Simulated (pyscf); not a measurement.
:HC–CH=C=CH₂ [singlet] → cyclic C₄H₄ (SMILES C1=C2CC12), a double ring closure (singlet surface; none broken, C–C, C–C formed). PySCF, gas phase, ωB97X-D3(BJ)/def2-SVP geometries. Correlated levels are frozen-core, on RHF or UHF. ΔMP2 is the change of the MP2 total energy from the triple- to the quadruple-zeta basis. Energies in kcal/mol from the reactant's lowest minimum found.

Small-basis levels: PySCF, no dispersion term, spherical d functions. AM1 to PM7: differences of heats of formation from MOPAC. GFN2-xTB: tblite. Cost: rough CPU time at the saddle relative to B3LYP/6-31G*, from one job on a shared machine.

| level | barrier | reaction energy | cost |
|---|---|---|---|
| HF/3-21G | … | +7.5 | 0.06 |
| HF/6-31G* | 35.9 | -13.6 | 0.09 |
| MP2/6-31G* | 7.4 | -34.8 | 0.1 |
| SVWN5/6-31G* | -1.2 | -38.2 | 0.9 |
| PBE/6-31G* | 4.1 | -31.6 | 1 |
| B3LYP/3-21G | 19.4 | -8.7 | 0.7 |
| B3LYP/LANL2DZ | 20.7 | -10.7 | 0.8 |
| B3LYP/6-31G* | 13.5 | -23.0 | 1 |
| PBE/def2-SVP | 4.8 | -30.8 | 2 |
| GFN2-xTB | … | -32.4 | – |
| AM1 | 45.1 | +21.3 | – |
| PM3 | 36.2 | +5.2 | – |
| CCSD(T)/def2-TZVPP + ΔMP2(QZVPP) | … | -26.8 | – |

Task: What belongs in the gaps?

Result: 
- HF/3-21G, barrier: 45.5
- GFN2-xTB, barrier: 7.2
- CCSD(T)/def2-TZVPP + ΔMP2(QZVPP), barrier: 9.9

Against the last row the barrier runs from -11.1 (SVWN5/6-31G*) to +35.6 kcal/mol (HF/3-21G). At SVWN5/6-31G* this geometry lies under one side, so the entry may be no barrier of that level: it is a single point on another level's saddle. CCSD(T)/def2-TZVPP + ΔMP2(QZVPP) has limits of its own. :HC–CH=C=CH₂ [singlet] lies 66.6 kcal/mol over its isomer HC≡C–CH=CH₂ (electronic energy, ωB97M-D3(BJ)). cyclic C₄H₄ (SMILES C1=C2CC12) lies 43.5 kcal/mol over its isomer HC≡C–CH=CH₂ (electronic energy, ωB97M-D3(BJ)). This is the saddle that the search found; another between the same sides may lie lower. A restricted singlet here is unstable towards spin polarisation, as is usual where a triplet lies low; its energy is less safe. The CCSD(T) − MP2 part came from the unnamed code, without density fitting, on the same reference.
